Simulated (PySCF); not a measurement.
Donors bound to In(F)3. All species are isolated molecules in the gas phase. One relaxed conformer stands for each flexible species; it need not be the lowest. Strings in code marks are SMILES.

The HOMO from two functionals at the same geometries (PBE0-D4/def2-SVP), both in PySCF: PBE-D3(BJ)/def2-TZVP and PBE0-D4/def2-TZVP. 

```
species                                    PBE-D3(BJ)/def2-TZVP (eV)  PBE0-D4/def2-TZVP (eV)
-----------------------------------------  -------------------------  ----------------------
adduct with NH3 ([In(F)3(NH3)])                                -8.06                  -10.03
free base NH3                                                  -6.07                   -7.70
free base H2O (`O`)                                            -6.98                   -8.90
adduct with N(CH3)3 ([In(F)3(N(CH3)3)])                        -7.45                   -8.90
free base N(CH3)3                                              -4.74                   -6.08
adduct with pyridine ([In(F)3(pyridine)])                      -7.78                   -8.99
```

Over these rows, drawn at random from the members with no instability flagged (it was tested for open shells, ions and some series alone), PBE minus PBE0-D4: mean +1.59 eV, from +1.21 eV to +1.97 eV.
